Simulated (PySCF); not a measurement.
Gas-phase reaction: CH₃CHO (ethanal) + 4 Al(CH₃)₃ ⇌ Al(CH₃)₂OH + 3 AlCH₃ + 3 C₃H₈

Method: PySCF energies plus ideal-gas RRHO corrections (1 bar). † marks an energy on the PBE0/def2-TZVP geometry and frequencies. MP2 freezes the core. All species are closed-shell singlets. Methyl groups turn as free rotors in Al(CH₃)₃, Al(CH₃)₂OH. Al(CH₃)₂OH, AlCH₃: computed as isolated molecules; such fragments, hydroxides, amides, oligomers or adducts are transient or little studied in the gas. MP2 isn't extrapolated to the basis-set limit; its ΔH°(298 K) is 229.1 kJ in def2-SVP and 278.4 kJ in def2-TZVPP. The harmonic model lacks anharmonicity and excited electronic states, which grow with temperature; levels with a mode under 35 cm⁻¹ are left out. Internal rotation in CH₃CHO (ethanal), C₃H₈ is treated as a harmonic vibration of one conformer, which makes the entropy rough.

ΔH° and ΔS° at 298 K: BLYP/def2-TZVP† 245 kJ, 216 J/K; M06-2X/def2-TZVP† 261 kJ, 216 J/K; MP2/def2-SVP† 229 kJ, 216 J/K.

Q: With the heat capacities included, give log10 K (1 bar) at 1200, 1600, 1800, 2000, 2500 K from BLYP/def2-TZVP†, M06-2X/def2-TZVP†, MP2/def2-SVP†.

A: 
| T (K) | BLYP/def2-TZVP† | M06-2X/def2-TZVP† | MP2/def2-SVP† |
|---|---|---|---|
| 1200 | -0.2 | -0.9 | 0.5 |
| 1600 | 2.3 | 1.8 | 2.8 |
| 1800 | 3.1 | 2.7 | 3.6 |
| 2000 | 3.8 | 3.4 | 4.2 |
| 2500 | 5.0 | 4.7 | 5.3 |
